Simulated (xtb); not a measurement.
C2H6O, charge -1, doublet, at the geometry of the source list (a state made from the parent by changing its charge; the spin is typed, not shown lowest). Gas-phase ethanol doesn't bind an extra electron: here the small basis confines it in levels above zero energy, so the energy and charges are the model's output for an unbound state, not properties of a stable anion.

xtb was given this input:
```
$ xtb mol.xyz --gfn 1 --chrg -1 --uhf 1 --json

# file mol.xyz
9

C     -0.86930000     0.22680000     0.20460000
C      0.39090000    -0.35480000    -0.42720000
O      1.55550000     0.35850000    -0.07850000
H     -1.74190000    -0.32460000    -0.13350000
H     -0.98010000     1.27070000    -0.07670000
H     -0.81650000     0.16210000     1.29060000
H      0.49360000    -1.41380000    -0.14560000
H      0.33390000    -0.29170000    -1.51610000
H      1.63380000     0.36670000     0.88230000
```

**Question.** What does this run give for the total energy, Mulliken partial charges in atom order?

**Answer.** 
```yaml
total_energy: -12.166831 Ha
partial_charges_in_atom_order: C1 -0.05, C2 0.23, O3 -0.59, H4 -0.15, H5 -0.13, H6 -0.18, H7 -0.13, H8 -0.12, H9 0.14
```
